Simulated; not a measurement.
Rock-salt RbI, treated with PBEsol (PAW).

A relaxed, unreconstructed slab of the (100) face has 8 atoms, two equal faces of 26.590 Å² each and an energy of -42608.7063 eV. A bulk cell of 4 atoms with the same orientation and in-plane k mesh has -21304.4976 eV. Energies are extrapolated to zero smearing.

Run with plane-wave cutoff 500 eV, 6×6×1 k mesh (along the axes of the cell as run), gaussian smearing 0.02 eV, scalar-relativistic PAW data made under PBE.

Worked out: γ = (E_slab − N E_bulk per atom)/2A = [-42608.7063 − 8 × (-21304.4976/4)]/(2 × 26.590) = 0.0054 eV/Å². With 16.022 J/m² per eV/Å² this is 0.09 J/m², or 0.14 eV per surface cell and face.
